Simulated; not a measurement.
Born–Oppenheimer molecular dynamics of AlH5O (7 atoms, charge 0, multiplicity 1). It goes on from the last frame of an earlier run, with new velocities.

Method: RKS PBE/def2-SVP.

```
ensemble                      : NVE (velocity Verlet)
time step                     : 0.5 fs
steps asked                   : 166
starting velocities drawn for : 300 K
seed                          : 73974
```

First frame:

```xyz
7
Properties=species:S:1:pos:R:3
O -0.117 -1.102 -0.141
Al 0.148 0.824 -0.161
H -1.064 -1.434 -0.198
H 0.256 -1.601 0.604
H -0.031 1.288 -1.674
H -1.218 1.222 0.681
H 1.464 0.789 0.791
```

Question: What does the run give?

Answer: The run went to its last step.

```yaml
steps_done: 166
time_covered: 83 fs
mean_temperature_over_the_second_half: 278 K
spread_of_the_potential_energy_over_the_second_half: 3.2 meV per atom
mean_potential_energy_of_the_second_half_above_the_start: 2.0 meV per atom
```

The conserved energy stayed within 0.094 meV per atom of its start (net change 0.071 meV per atom), so the integration is sound. A run of 0.083 ps of so small a system gives no equilibrium averages.

Question: What happens to the structure?

Answer: The same pairs are bonded in the first frame and the last. Pairs count as bonded within 1.25 times the sum of covalent radii (0.12 Å more for H–H). Another seed would give other details.

Question: How do temperature and energy run in time?

Answer: 
```
time (fs)  T (K)  potential energy less start (eV)  conserved less start (meV/atom)
        0    300                             0.000                             0.00
      6.5    293                             0.005                             0.04
       13    304                            -0.003                             0.01
     19.5    308                            -0.005                            -0.01
       26    301                             0.000                             0.03
     32.5    314                            -0.009                             0.00
       39    259                             0.027                             0.05
     45.5    282                             0.011                            -0.01
       52    282                             0.012                             0.05
     58.5    277                             0.015                            -0.04
       65    217                             0.054                             0.08
     71.5    336                            -0.023                            -0.03
       78    281                             0.013                             0.08
```

Run time: 2.6 min on 1 thread of Arm Neoverse V2 (shared host), peak memory 0.092 GiB.
